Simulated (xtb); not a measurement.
xtb input (GFN1-xTB):

```bash
xtb mol.xyz --gfn 1 --sp --chrg 0 --uhf 2
```
mol.xyz:
```
6

N     -1.03667998     0.21808101    -0.21962705
C      0.37808200     0.45320407    -0.18396338
O      0.86383478    -0.57204883     0.48523770
H     -1.34697465    -0.53304039    -0.83605118
H     -1.42309263     0.09168818     0.70895255
H      0.84765684     0.77195130    -1.11363335
```

End of the output:

```
         :::::::::::::::::::::::::::::::::::::::::::::::::::::
         ::                     SUMMARY                     ::
         :::::::::::::::::::::::::::::::::::::::::::::::::::::
         :: total energy             -11.454743210352 Eh    ::
         :: gradient norm              0.036284481620 Eh/a0 ::
         :: HOMO-LUMO gap              4.537121291160 eV    ::
         ::.................................................::
         :: SCC energy               -11.534188678665 Eh    ::
         :: -> electrostatic           0.050206438330 Eh    ::
         :: repulsion energy           0.080464203871 Eh    ::
         :: dispersion energy         -0.001018735559 Eh    ::
         :: halogen bond corr.         0.000000000000 Eh    ::
         :: add. restraining           0.000000000000 Eh    ::
         :: total charge               0.000000000000 e     ::
         :::::::::::::::::::::::::::::::::::::::::::::::::::::

           -------------------------------------------------
          |                Property Printout                |
           -------------------------------------------------

    * Orbital Energies and Occupations

         #    Occupation            Energy/Eh            Energy/eV
      -------------------------------------------------------------
         1        2.0000           -0.8104029             -22.0522
         2        2.0000           -0.7531757             -20.4950
         3        2.0000           -0.6343451             -17.2614
         4        2.0000           -0.6155119             -16.7489
         5        2.0000           -0.5783790             -15.7385
         6        2.0000           -0.5605185             -15.2525
         7        2.0000           -0.5319421             -14.4749
         8        2.0000           -0.4770765             -12.9819
         9        1.0000           -0.4458332             -12.1317
        10        1.0000           -0.3158770              -8.5954 (HOMO)
        11                         -0.1491408              -4.0583 (LUMO)
Note: The following floating-point exceptions are signalling: IEEE_DENORMAL
normal termination of xtb
        12                         -0.1057295              -2.8770
        13                         -0.0863564              -2.3499
        14                          0.1130525               3.0763
        15                          0.2145463               5.8381
        16                          0.2820384               7.6747
        17                          0.3734558              10.1623
        18                          0.4703175              12.7980
      -------------------------------------------------------------
                  HL-Gap            0.1667361 Eh            4.5371 eV
             Fermi-level           -0.3469819 Eh           -9.4419 eV

  Mulliken/CM5 charges         n(s)   n(p)   n(d)
     1N    -0.28599 -0.72137   1.496  3.790  0.000
     2C     0.25167  0.28249   1.013  2.735  0.000
     3O    -0.45964 -0.50131   1.796  4.663  0.000
     4H     0.23537  0.42152   0.765  0.000  0.000
     5H     0.23474  0.42600   0.765  0.000  0.000
     6H     0.02384  0.09267   0.976  0.000  0.000

Wiberg/Mayer (AO) data.
largest (>0.10) Wiberg bond orders for each atom

 ---------------------------------------------------------------------------
     #   Z sym  total        # sym  WBO       # sym  WBO       # sym  WBO
 ---------------------------------------------------------------------------
     1   7 N    3.145 --     5 H    0.922     4 H    0.915     2 C    0.878
                             3 O    0.404
     2   6 C    3.268 --     3 O    1.391     6 H    0.960     1 N    0.878
     3   8 O    1.850 --     2 C    1.391     1 N    0.404
     4   1 H    0.955 --     1 N    0.915
     5   1 H    0.968 --     1 N    0.922
     6   1 H    1.018 --     2 C    0.960
 ---------------------------------------------------------------------------

Topologies differ in total number of bonds
Writing topology from bond orders to xtbtopo.mol

 dipole moment from electron density (au)
     X       Y       Z
  -1.4281   0.1360  -0.6396  total (Debye):    3.992

           -------------------------------------------------
          | TOTAL ENERGY              -11.454743210352 Eh   |
          | GRADIENT NORM               0.036284481620 Eh/α |
          | HOMO-LUMO GAP               4.537121291160 eV   |
           -------------------------------------------------

------------------------------------------------------------------------
------------------------------------------------------------------------
 total:
 SCF:
```
